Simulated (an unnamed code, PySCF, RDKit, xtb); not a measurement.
# Solving P3NH5F, step by step, part 2 of 2

Only the formula P3NH5F is given. Aim: find the structure of lowest free energy at 298.15 K, then its properties.

xtb, the unnamed code and PySCF; isolated molecules. The steps go on from the part before.

## Step 11: c982a at CCSD(T)/def2-SVP

input.yaml

```yaml
crystal:
  periodic: [false, false, false]
  atoms:
    - symbol: F
      position_ang: [-0.988326, 0.553551, -1.471251]
    - symbol: N
      position_ang: [0.041633, 0.013474, -3.838191]
    - symbol: P
      position_ang: [-0.363409, 1.278822, -2.816452]
    - symbol: P
      position_ang: [1.678522, 1.486434, -1.922257]
    - symbol: P
      position_ang: [0.988418, 2.676350, -0.152366]
    - symbol: H
      position_ang: [-0.636363, -0.267025, -4.538916]
    - symbol: H
      position_ang: [0.665095, -0.737131, -3.551523]
    - symbol: H
      position_ang: [1.990285, 2.638279, -2.711175]
    - symbol: H
      position_ang: [0.885285, 1.524374, 0.683310]
    - symbol: H
      position_ang: [2.323747, 2.957460, 0.277110]
basis:
  gaussian: {orbitals: def2-SVP}
correlation: {method: ccsd_t, frozen_orbitals: {H: 0, F: 1, "N": 1, P: 5}}
```

Run with:

```bash
$ dft run input.yaml --threads 2 --pin off --max-ram 4350MiB --events-out events.jsonl --progress --plain --runs-dir runs
```

Standard output (excerpt; [...] marks lines left out):

```text
Warning: RAYON_NUM_THREADS=2 ignored (pool sized by the plan → 2); use --threads N
Functional definition: HF
  name "HF"
[...]
1011 factors; integrals over basis functions are off by at most 9.7e-4 eV
[...]
mean field -32071.20187146 eV, -1178.5949301349 hartree, gradient 1.6e-6 eV, S^2 0.000000; 0 other end points of the search recorded, 0 dependent functions left out
17 core orbitals not correlated: weight in the atoms' cores, before any rotation towards them, 1.000 or more for the frozen orbitals, at most 0.000 for the correlated occupied ones
reference -32071.20187146 eV, -1178.5949301349 hartree; 16, 16 occupied and 74, 74 virtual orbitals, 1011 factors
second order -19.28688456 eV of doubles, -0.00000000 eV of singles
cycle   1  -20.20280470 eV  change   -9.2e-1 eV  update   1.1e-1
[...]
cycle   9  -20.91196004 eV  change   -2.2e-5 eV  update   3.1e-5
perturbative correction -0.60402296 eV, -0.0221974343 hartree
Total energy: -32092.71785446 eV, -1179.3856279260 hartree
```

Run time: 4.5 s. Hardware: 2 threads of Intel Xeon 6975P-C (Granite Rapids), shared host.

## Step 12: Free energies and the winner

Energies in kcal/mol from c562a; G adds the thermal terms to the CCSD(T)/def2-SVP + MP2/def2-TZVPP - MP2/def2-SVP energy. The columns left of the relaxed level are at the tight-binding geometries.

| label | SMILES | spin | GFN2-xTB | HF/STO-3G | r2SCAN-D4/def2-SVP | PBE0-D3(BJ)/def2-SVP | HF/def2-SVP | MP2/def2-SVP | CCSD(T)/def2-SVP + MP2/def2-TZVPP - MP2/def2-SVP | G | share at equilibrium | T1 |
| --- | --- | --- | --- | --- | --- | --- | --- | --- | --- | --- | --- | --- |
| c562a | N[P@](F)[P@H]P | singlet | 0.0 | 0.0 | 0.0 | 0.0 | 0.0 | 0.0 | 0.0 | 0.0 | 68.6 % | 0.013 |
| c982a | N[P@@](F)[P@H]P | singlet | 0.1 | 0.4 | 0.0 | 0.0 | -0.1 | 0.1 | 0.5 | 0.5 | 31.4 % | 0.013 |
| c817a | F[P@](P)NP | singlet | 1.9 | -1.1 | 8.0 | 8.8 | 3.5 | 6.2 | 7.0 | 5.7 | < 0.1 % | 0.013 |

Lowest found: c562a, `N[P@](F)[P@H]P`, a singlet of point group C1. Bond lengths: F1–P3 1.643 Å, N2–P3 1.683 Å, P3–P4 2.236 Å, P4–P5 2.243 Å, N2–H6 1.015 Å, N2–H7 1.018 Å, P4–H8 1.430 Å, P5–H9 1.430 Å, P5–H10 1.428 Å. Some angles: F1–P3–N2 104.6°, F1–P3–P4 95.7°, N2–P3–P4 94.1°, P3–P4–P5 92.7°, P3–N2–H6 117.3°, P3–N2–H7 121.6°, P3–P4–H8 93.8°, P5–P4–H8 94.1°, P4–P5–H9 93.3°, P4–P5–H10 93.7°.

```xyz
10

F     0.9499    0.5490   -2.3763
N    -1.3135    0.0690   -1.1222
P     0.1991    0.7811   -0.9333
P     1.0930   -1.0043    0.0725
P     0.0446   -0.5725    2.0082
H    -2.0813    0.6728   -1.3970
H    -1.4147   -0.8821   -1.4697
H     2.2873   -0.3139    0.4482
H     0.8878   -1.4517    2.7577
H    -0.9449   -1.5812    1.8035
```

## Step 13: Density, orbitals and dipole (PBE0/def2-TZVPD)

input.yaml

```yaml
crystal:
  periodic: [false, false, false]
  atoms:
    - symbol: F
      position_ang: [0.949851, 0.549026, -2.376314]
    - symbol: "N"
      position_ang: [-1.313542, 0.069008, -1.122188]
    - symbol: P
      position_ang: [0.199103, 0.781104, -0.933313]
    - symbol: P
      position_ang: [1.093047, -1.004288, 0.072518]
    - symbol: P
      position_ang: [0.044649, -0.572478, 2.008182]
    - symbol: H
      position_ang: [-2.081289, 0.672821, -1.396985]
    - symbol: H
      position_ang: [-1.414692, -0.882084, -1.469713]
    - symbol: H
      position_ang: [2.287276, -0.313889, 0.448231]
    - symbol: H
      position_ang: [0.887818, -1.451703, 2.757688]
    - symbol: H
      position_ang: [-0.944877, -1.581197, 1.803518]
basis:
  gaussian:
    orbitals: def2-TZVPD
output:
  forces: true
  orbitals: {seedname: orbitals}
hamiltonian:
  xc: {name: PBE0}
```

Run with:

```bash
$ dft run input.yaml --threads 2 --pin off --max-ram 4350MiB --events-out events.jsonl --progress --plain --runs-dir runs
```

Standard output (excerpt; [...] marks lines left out):

```text
Warning: RAYON_NUM_THREADS=2 ignored (pool sized by the plan → 2); use --threads N
Functional definition: PBE0
  name "PBE0"
[...]
1507 factors; their error is unknown
[...]
mean field -32143.98722388 eV, -1181.2697425006 hartree, gradient 4.0e-5 eV, S^2 0.000000; 0 other end points of the search recorded, 0 dependent functions left out
[...]
reference -32143.98726467 eV, -1181.2697439996 hartree; 33, 33 occupied and 218, 218 virtual orbitals, 1507 factors
[...]
Atom 5 at    -2.081289     0.672821    -1.396985 Å, force     0.237528    -0.156116     0.063288 eV/Å
Atom 6 at    -1.414692    -0.882084    -1.469713 Å, force     0.034470     0.268869     0.111272 eV/Å
Atom 7 at     2.287276    -0.313889     0.448231 Å, force    -0.143588    -0.064177    -0.043675 eV/Å
Atom 8 at     0.887818    -1.451703     2.757688 Å, force    -0.101072     0.094562    -0.094124 eV/Å
Atom 9 at    -0.944877    -1.581197     1.803518 Å, force     0.125012     0.108655     0.037166 eV/Å
Dipole moment:    -0.350909    -0.185979     0.102070 e Å
```

Run time: 5.7 s. Hardware: 2 threads of Intel Xeon 6975P-C (Granite Rapids), shared host; peak memory 0.85 GiB.

## Step 14: Frequencies after a tight-binding relaxation (GFN2-xTB)

start.xyz

```xyz
10
c562a
F      0.949851     0.549026    -2.376314
N     -1.313542     0.069008    -1.122188
P      0.199103     0.781104    -0.933313
P      1.093047    -1.004288     0.072518
P      0.044649    -0.572478     2.008182
H     -2.081289     0.672821    -1.396985
H     -1.414692    -0.882084    -1.469713
H      2.287276    -0.313889     0.448231
H      0.887818    -1.451703     2.757688
H     -0.944877    -1.581197     1.803518
```

Run with:

```bash
$ xtb start.xyz --gfn 2 --ohess tight
```

Standard output (excerpt; [...] marks lines left out):

```text
[...]
         ::                     SUMMARY                     ::
         :::::::::::::::::::::::::::::::::::::::::::::::::::::
         :: total energy             -17.827006714163 Eh    ::
         :: gradient norm              0.000713931104 Eh/a0 ::
         :: HOMO-LUMO gap              4.084063167555 eV    ::
         ::.................................................::
         :: SCC energy               -17.922141058932 Eh    ::
         :: -> isotropic ES            0.026142417422 Eh    ::
         :: -> anisotropic ES         -0.001049358199 Eh    ::
         :: -> anisotropic XC          0.005651344627 Eh    ::
         :: -> dispersion             -0.008362723116 Eh    ::
         :: repulsion energy           0.095134344769 Eh    ::
         :: add. restraining           0.000000000000 Eh    ::
         :: total charge               0.000000000000 e     ::
         :::::::::::::::::::::::::::::::::::::::::::::::::::::
[...]
          | TOTAL ENERGY              -17.827006714163 Eh   |
          | TOTAL ENTHALPY            -17.762032022894 Eh   |
          | TOTAL FREE ENERGY         -17.804750467563 Eh   |
          | GRADIENT NORM               0.000713932977 Eh/α |
[...]
```

## Step 15: Electronic excitations (TD-CAM-B3LYP/def2-SVPD)

An in-house driver calls PySCF's response routines at TD-CAM-B3LYP/def2-SVPD; it has no typed input.

Standard output:

```text
coarse grid: 10120 points
cycle   1  E = -1181.0632075732  dE =  2.675e-01  |g| = 5.334e-01  |ddm| = 3.664e+00
cycle   2  E = -1181.0394103980  dE =  2.380e-02  |g| = 7.127e-01  |ddm| = 9.995e-01
cycle   3  E = -1181.1222306098  dE = -8.282e-02  |g| = 6.037e-02  |ddm| = 4.760e-01
cycle   4  E = -1181.1228302892  dE = -5.997e-04  |g| = 3.174e-02  |ddm| = 8.882e-02
cycle   5  E = -1181.1230542775  dE = -2.240e-04  |g| = 8.589e-03  |ddm| = 4.339e-02
cycle   6  E = -1181.1230756777  dE = -2.140e-05  |g| = 1.442e-03  |ddm| = 1.313e-02
cycle   7  E = -1181.1230767279  dE = -1.050e-06  |g| = 4.965e-04  |ddm| = 4.236e-03
final grid: 85240 points
cycle   8  E = -1181.2509040138  dE = -8.431e-06  |g| = 2.865e-03  |ddm| = 2.020e-02
cycle   9  E = -1181.2509028046  dE =  1.209e-06  |g| = 3.942e-03  |ddm| = 5.377e-03
cycle  10  E = -1181.2509056316  dE = -2.827e-06  |g| = 1.823e-04  |ddm| = 2.827e-03
cycle  11  E = -1181.2509056383  dE = -6.712e-09  |g| = 1.173e-04  |ddm| = 3.301e-04
cycle  12  E = -1181.2509056414  dE = -3.044e-09  |g| = 2.638e-05  |ddm| = 1.298e-04
cycle  13  E = -1181.2509056416  dE = -2.110e-10  |g| = 6.160e-06  |ddm| = 4.455e-05
converged SCF energy = -1181.2509056416

Static polarisability (au): isotropic 90.769, principal 74.443 88.356 109.508

Singlet excitations
state   eV       nm        f      main configurations
  1   5.1817    239.3   0.12365   H->L 0.80, H->L+1 0.14
  2   5.5577    223.1   0.08504   H->L+1 0.68, H->L 0.14
  3   5.8235    212.9   0.05607   H->L+2 0.75, H->L+3 0.12
  4   5.9880    207.1   0.01660   H->L+3 0.79, H->L+2 0.12
  5   6.3516    195.2   0.07977   H-1->L 0.82
  6   6.4682    191.7   0.02159   H-1->L+1 0.51, H->L+4 0.16, H->L+5 0.10
  7   6.6671    186.0   0.03430   H->L+5 0.42, H-1->L+1 0.29, H-1->L+3 0.11
  8   6.8195    181.8   0.00498   H->L+4 0.44, H-1->L+2 0.17, H->L+6 0.13

Triplet excitations (Tamm-Dancoff, eV): 4.1197 4.5127 4.9837
```

The roots found:

| excited state | energy (eV) | strength |
| --- | --- | --- |
| 1 | 5.182 | 0.1236 |
| 2 | 5.558 | 0.0850 |
| 3 | 5.824 | 0.0561 |
| 4 | 5.988 | 0.0166 |
| 5 | 6.352 | 0.0798 |
| 6 | 6.468 | 0.0216 |
| 7 | 6.667 | 0.0343 |
| 8 | 6.819 | 0.0050 |

## Step 16: NMR shieldings (GIAO PBE0/pcSseg-1)

An in-house driver calls PySCF's response routines at GIAO PBE0/pcSseg-1; it has no typed input.

Standard output:

```text
coarse grid: 10120 points
cycle   1  E = -1181.0046003455  dE =  3.270e-01  |g| = 5.714e-01  |ddm| = 2.944e+00
cycle   2  E = -1180.9393979462  dE =  6.520e-02  |g| = 8.746e-01  |ddm| = 9.682e-01
cycle   3  E = -1181.0601034295  dE = -1.207e-01  |g| = 6.883e-02  |ddm| = 6.103e-01
cycle   4  E = -1181.0607179371  dE = -6.145e-04  |g| = 3.914e-02  |ddm| = 8.566e-02
cycle   5  E = -1181.0610225940  dE = -3.047e-04  |g| = 6.920e-03  |ddm| = 3.473e-02
cycle   6  E = -1181.0610341445  dE = -1.155e-05  |g| = 2.114e-03  |ddm| = 1.041e-02
cycle   7  E = -1181.0610353539  dE = -1.209e-06  |g| = 3.532e-04  |ddm| = 3.559e-03
final grid: 85240 points
cycle   8  E = -1181.0931820097  dE = -1.928e-05  |g| = 5.739e-03  |ddm| = 2.113e-02
cycle   9  E = -1181.0931736144  dE =  8.395e-06  |g| = 8.594e-03  |ddm| = 9.976e-03
cycle  10  E = -1181.0931890124  dE = -1.540e-05  |g| = 5.597e-04  |ddm| = 5.929e-03
cycle  11  E = -1181.0931890756  dE = -6.322e-08  |g| = 2.126e-04  |ddm| = 7.873e-04
cycle  12  E = -1181.0931890826  dE = -6.986e-09  |g| = 6.894e-05  |ddm| = 1.992e-04
cycle  13  E = -1181.0931890835  dE = -8.570e-10  |g| = 1.223e-05  |ddm| = 7.454e-05
converged SCF energy = -1181.0931890835

GIAO shielding tensors (ppm)
atom      isotropic    diamagn.    paramagn.     s11        s22        s33       span
  0 F      290.895     473.806    -182.911    176.489    300.529    395.667    219.178
  1 N      187.100     321.276    -134.176    134.770    196.356    230.173     95.403
  2 P      145.564     961.700    -816.136    -44.546    171.872    309.366    353.911
  3 P      443.025     967.140    -524.115    333.181    456.346    539.549    206.368
  4 P      532.279     965.340    -433.062    444.930    568.428    583.478    138.547
  5 H       28.248      29.977      -1.729     22.306     24.204     38.235     15.929
  6 H       28.626      31.409      -2.784     22.877     25.763     37.238     14.361
  7 H       28.038      29.764      -1.727     23.284     26.200     34.629     11.344
  8 H       28.516      28.289       0.227     23.413     25.693     36.441     13.028
  9 H       28.969      28.898       0.071     23.487     27.003     36.419     12.932
```

Isotropic shieldings, averaged over atoms that the bond graph makes equivalent (absolute, not shifts):

| atoms | shielding (ppm) |
| --- | --- |
| F1 | 290.9 |
| N2 | 187.1 |
| P3 | 145.6 |
| P4 | 443.0 |
| P5 | 532.3 |
| H6, H7 | 28.44 |
| H8 | 28.04 |
| H9, H10 | 28.74 |

## Step 17: The cation at the same geometry (PBE0/def2-TZVPD)

input.yaml

```yaml
crystal:
  periodic: [false, false, false]
  atoms:
    - {symbol: F, position_ang: [0.949851, 0.549026, -2.376314]}
    - {symbol: N, position_ang: [-1.313542, 0.069008, -1.122188]}
    - {symbol: P, position_ang: [0.199103, 0.781104, -0.933313]}
    - {symbol: P, position_ang: [1.093047, -1.004288, 0.072518]}
    - {symbol: P, position_ang: [0.044649, -0.572478, 2.008182]}
    - {symbol: H, position_ang: [-2.081289, 0.672821, -1.396985]}
    - {symbol: H, position_ang: [-1.414692, -0.882084, -1.469713]}
    - {symbol: H, position_ang: [2.287276, -0.313889, 0.448231]}
    - {symbol: H, position_ang: [0.887818, -1.451703, 2.757688]}
    - {symbol: H, position_ang: [-0.944877, -1.581197, 1.803518]}
basis:
  gaussian:
    orbitals: def2-TZVPD
total_charge: 1
magnetization:
  spin_polarized: true
  initial_magnetization: 1
hamiltonian:
  xc: {name: PBE0}
```

Run with:

```bash
$ dft run input.yaml --threads 2 --pin off --max-ram 4350MiB --events-out events.jsonl --progress --plain --runs-dir runs
```

Standard output (excerpt; [...] marks lines left out):

```text
Warning: RAYON_NUM_THREADS=2 ignored (pool sized by the plan → 2); use --threads N
Functional definition: PBE0
  name "PBE0"
[...]
1507 factors; their error is unknown
[...]
mean field -32135.54683865 eV, -1180.9595640643 hartree, gradient 3.8e-5 eV, S^2 0.766418; 2 other end points of the search recorded, 0 dependent functions left out
reference -32135.54687699 eV, -1180.9595654734 hartree; 33, 32 occupied and 218, 219 virtual orbitals, 1507 factors
Total energy: -32135.54687699 eV, -1180.9595654734 hartree
```

It took 11 s on 2 threads of Intel Xeon 6975P-C (Granite Rapids), shared host; peak memory 1 GiB.

Difference from the parent: 8.44 eV.

## Step 18: The anion at the same geometry (PBE0/def2-TZVPD)

Changes to input.yaml since step 17:

```diff
@@ -14,9 +14,6 @@
 basis:
-  gaussian:
-    orbitals: def2-TZVPD
-total_charge: 1
-magnetization:
-  spin_polarized: true
-  initial_magnetization: 1
-hamiltonian:
-  xc: {name: PBE0}
+  gaussian: {orbitals: def2-TZVPD}
+total_charge: -1
+magnetization: {spin_polarized: true, initial_magnetization: 1}
+hamiltonian: {xc: pbe0}
+scf: {lower_state_search: off}
```

Run with:

```bash
$ dft run input.yaml --threads 2 --pin off --max-ram 4350MiB --events-out events.jsonl --progress --plain --runs-dir runs
```

Standard output (excerpt; [...] marks lines left out):

```text
Warning: RAYON_NUM_THREADS=2 ignored (pool sized by the plan → 2); use --threads N
Functional definition: PBE0
  name "PBE0"
[...]
1507 factors; their error is unknown
[...]
mean field -32143.25279842 eV, -1181.2427528625 hartree, gradient 9.0e-6 eV, S^2 0.755851; 0 other end points of the search recorded, 0 dependent functions left out
reference -32143.25283846 eV, -1181.2427543339 hartree; 34, 33 occupied and 217, 218 virtual orbitals, 1507 factors
Total energy: -32143.25283846 eV, -1181.2427543339 hartree
Checks for a lower state left out: stability, starts, cluster_reference, orbital_swaps, neighbouring_geometries, increment
```

It took 9.6 s on 2 threads of Intel Xeon 6975P-C (Granite Rapids), shared host; peak memory 0.92 GiB.

Parent less the species with the added electron: -0.73 eV. The extra electron isn't bound at this geometry, so the number measures the basis, not the molecule.

## Step 19: The triplet at the same geometry (PBE0/def2-TZVPD)

Changes to input.yaml since step 18:

```diff
@@ -4,3 +4,3 @@
     - {symbol: F, position_ang: [0.949851, 0.549026, -2.376314]}
-    - {symbol: N, position_ang: [-1.313542, 0.069008, -1.122188]}
+    - {symbol: "N", position_ang: [-1.313542, 0.069008, -1.122188]}
     - {symbol: P, position_ang: [0.199103, 0.781104, -0.933313]}
@@ -15,5 +15,3 @@
   gaussian: {orbitals: def2-TZVPD}
-total_charge: -1
-magnetization: {spin_polarized: true, initial_magnetization: 1}
+magnetization: {spin_polarized: true, initial_magnetization: 2}
 hamiltonian: {xc: pbe0}
-scf: {lower_state_search: off}
```

Run with:

```bash
$ dft run input.yaml --threads 2 --pin off --max-ram 4350MiB --events-out events.jsonl --progress --plain --runs-dir runs
```

Standard output (excerpt; [...] marks lines left out):

```text
Warning: RAYON_NUM_THREADS=2 ignored (pool sized by the plan → 2); use --threads N
Functional definition: PBE0
  name "PBE0"
[...]
1507 factors; their error is unknown
[...]
mean field -32140.07777176 eV, -1181.1260727851 hartree, gradient 9.9e-6 eV, S^2 2.008625; 6 other end points of the search recorded, 0 dependent functions left out
reference -32140.07781904 eV, -1181.1260745227 hartree; 34, 32 occupied and 217, 219 virtual orbitals, 1507 factors
Total energy: -32140.07781904 eV, -1181.1260745227 hartree
```

Wall time 18 s (2 threads of Intel Xeon 6975P-C (Granite Rapids), shared host); peak memory 1 GiB.

It lies 3.91 eV above the singlet.

## Step 20: Outcome

The summary covers parts 1 to 2.

| quantity | value |
| --- | --- |
| lowest structure found | N[P@](F)[P@H]P, singlet, C1 |
| next finalist | N[P@@](F)[P@H]P, singlet, 0.5 kcal/mol higher in G |
| share at equilibrium, among the finalists | 68.6 % |
| funnel | 206 starts, 171 minima at GFN2-xTB, 18 screening runs, 6 relaxed, 3 ranked |
| harmonic wavenumbers, lowest and highest (PBE0-D3(BJ)/def2-SVP) | 55 and 3685 cm⁻¹ |
| rotational constants, same geometry | 0.1472, 0.04797, 0.04092 cm⁻¹ |
| dipole moment (PBE0/def2-TZVPD) | 1.97 D |
| HOMO energy (PBE0/def2-TZVPD) | -6.65 eV |
| LUMO energy (PBE0/def2-TZVPD) | -0.70 eV |
| HOMO–LUMO gap (PBE0/def2-TZVPD) | 5.95 eV |
| lowest excitation (TD-CAM-B3LYP/def2-SVPD) | 5.18 eV (f = 0.124) |
| lowest triplet excitation, same level, Tamm-Dancoff | 4.12 eV |
| vertical ionisation energy | 8.44 eV |
| vertical electron affinity | -0.73 eV (unbound: the value depends on the basis) |
| vertical triplet less singlet | +3.91 eV |

What this shows: `N[P@](F)[P@H]P` comes out lowest. The next finalist is drawn with the same bonds. At 0.5 kcal/mol the two aren't resolved. r2SCAN-D4/def2-SVP, PBE0-D3(BJ)/def2-SVP, HF/def2-SVP and MP2/def2-SVP already put its bonding pattern lowest among the structures in one piece; GFN2-xTB favours the singlet F[P@@H]N[P@H]P (c833b, not a finalist); HF/STO-3G favours the singlet F[P@](P)NP. 113 minima inside the window were never screened. Lowest found is not proven lowest: the search is finite, and each finalist counts with one conformer. Patterns outside the rules of the enumeration were met only by chance. The lowest isomer need not be the one that is made and kept in a bottle, which depends on barriers.
